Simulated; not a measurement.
Input (PBE0/def2-TZVP):

Input:
```yaml
crystal:
  periodic: [false, false, false]
  atoms:
    - {symbol: O, position_ang: [0.44187469, 1.33485861, 0.12974526]}
    - {symbol: C, position_ang: [-0.05433681, 0.28429606, 0.03240259]}
    - {symbol: N, position_ang: [1.01706973, -0.94595571, -0.13354246]}
    - {symbol: C, position_ang: [-1.45221658, -0.19963021, 0.02418072]}
    - {symbol: H, position_ang: [0.82672373, -1.72574334, 0.50046318]}
    - {symbol: H, position_ang: [-2.11892134, 0.65910120, 0.05169695]}
    - {symbol: H, position_ang: [-1.64770358, -0.79921607, -0.86796571]}
    - {symbol: H, position_ang: [-1.63131075, -0.83031322, 0.89974415]}
    - {symbol: H, position_ang: [1.94584384, -0.56465997, 0.06579244]}
    - {symbol: H, position_ang: [1.01020268, -1.30434259, -1.09239559]}
basis:
  gaussian:
    orbitals: def2-TZVP
hamiltonian:
  xc: {name: PBE0}
total_charge: 1
```

End of the output:

```
WARN dft: RAYON_NUM_THREADS=4 ignored (pool sized by the plan → 4); use --threads N
Functional definition: PBE0
integrals: 0.06 GiB planned
930 factors; their error is unknown
mean field: 0.63 GiB planned
mean field evaluation 1: about -5684.3366 eV, gradient 8.5e1 eV
mean field evaluation 2: about -5677.0738 eV, gradient 1.0e2 eV
mean field evaluation 4: about -5697.4828 eV, gradient 5.1e0 eV
mean field evaluation 8: about -5697.5273 eV, gradient 4.5e-1 eV
mean field -5697.52755292 eV, -209.3802756470 hartree, gradient 6.8e-5 eV, S^2 0.000000; 0 other end points of the search recorded, 0 dependent functions left out
reference -5697.52757725 eV, -209.3802765410 hartree; 16, 16 occupied and 144, 144 virtual orbitals, 930 factors
Total energy: -5697.52757725 eV, -209.3802765410 hartree
```
